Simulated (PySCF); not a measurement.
C$_{2}$H$_{6}$O, triplet, at the geometry of the source list (a higher spin typed on purpose: for a closed-shell molecule this is an excited state). Base run: HF/6-31G* (PySCF).

Here is a job for PySCF.
```python
from pyscf import gto, scf

mol = gto.M(
    atom='''
C     1.166400    0.054900   -0.080300
O    -0.035400    0.252900   -0.778300
C    -1.170100   -0.028400   -0.001100
H     1.269100   -0.987300    0.248000
H     1.227500    0.706800    0.800500
H     1.971500    0.299500   -0.769600
H    -1.176000   -1.074500    0.331000
H    -2.035400    0.156600   -0.633700
H    -1.217600    0.619600    0.883400
''',
    basis='6-31g*',
    charge=0,
    spin=2,
    verbose=4,
)

mf = scf.UHF(mol)
mf.kernel()
```

The base run was repeated with changes; each row names its change, and settings that it needs were set with it.

| change | ΔE vs base (µEh) | SCF cycles | <S^2> | outcome |
|---|---|---|---|---|
| base | 0.0 | 16 | 2.013 | converged |
| DIIS = ADIIS | - | 50 | - | not converged |
| diis_space = 20 | 0.0 | 16 | 2.013 | converged |
| init_guess = sap | 0.0 | 17 | 2.013 | converged |
| diis = off; damp = 0.3 (with mf.diis_start_cycle = 200; with mf.max_cycle = 150) | 0.0 | 96 | 2.013 | converged |
| level_shift = 0.3 (with mf.max_cycle = 100) | 0.0 | 26 | 2.013 | converged |
| conv_tol_grad = 1e-3 | 0.0 | 16 | 2.013 | converged |
| diis_space = 2 | - | 50 | - | not converged |
| conv_tol = 1e-6 | 0.1 | 12 | 2.013 | converged |
| diis_space = 12 | 0.0 | 16 | 2.013 | converged |
| solver = newton; init_guess = 1e | 0.0 | - | 2.013 | converged |
| damp = 0.5; diis_start_cycle = 5 | 0.0 | 18 | 2.013 | converged |
| conv_tol = 1e-12 | 0.0 | 21 | 2.013 | converged |

Open shells are given as the SCF converged; they aren't shown to be the lowest states, and a large step between rows can be another state.
